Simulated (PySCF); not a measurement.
Geometry (Å), atoms numbered from 1 in this order:
```xyz
16

C     2.5985    0.1328    0.1894
C     1.2719    0.0414    0.1998
C     0.2024    0.1822   -0.8595
C    -0.8324    0.3918    0.2780
C    -2.1415   -0.3613    0.2032
C     0.2365   -0.0934    1.2929
H     3.1772    0.0559    1.1144
H     3.1502    0.2926   -0.7416
H     0.3263    0.9871   -1.6008
H     0.0262   -0.7631   -1.4026
H    -1.0200    1.4686    0.4190
H    -1.9646   -1.4403    0.0618
H    -2.7605   -0.0106   -0.6380
H    -2.7304   -0.2367    1.1259
H     0.0735   -1.1459    1.5851
H     0.3867    0.4987    2.2092
```

PySCF 2.14.0 with density-fitted response routines calculation with PBE0-D3(BJ)/def2-SVP geometry and GIAO HF/pcSseg-2 shieldings; rapidly exchanging positions averaged, no relativistic terms, one conformer, gas phase.

References, each an isolated molecule treated in the same way: TMS for $^{13}$C (σref 191.47) and $^{1}$H (σref 31.68).

```tsv
atoms	nucleus	count	δ (ppm)
C3/C6	$^{13}$C	2	?
H9/H16	$^{1}$H	2	2.59
C5	$^{13}$C	1	?
C2	$^{13}$C	1	159.3
H7/H8	$^{1}$H	2	4.97
H11	$^{1}$H	1	2.07
C1	$^{13}$C	1	?
C4	$^{13}$C	1	24.8
H10/H15	$^{1}$H	2	2.20
H12/H13/H14	$^{1}$H	3	1.08
```

Task: Fill in the missing shifts.

Result: 
- C1: 112.5 ppm, terminal =CH2 carbon; as expected for a trigonal carbon in a double bond
- C3/C6: 36.6 ppm, allylic sp3 CH2; a saturated carbon with 2 carbon neighbours and no heteroatom attached
- C5: 23.2 ppm, methyl carbon; aliphatic region, no heteroatom directly attached

Shifts are as computed, not scaled to solution data. Of 1211 compounds with measured shifts, 218 miss one by over three times the rms of a fit or turn the order of signals round; such compounds aren't used in these exercises.

Cost: the HF/pcSseg-2 NMR shielding run behind this (16 atoms in its input) took 45 s of wall time on one thread (processor not recorded).
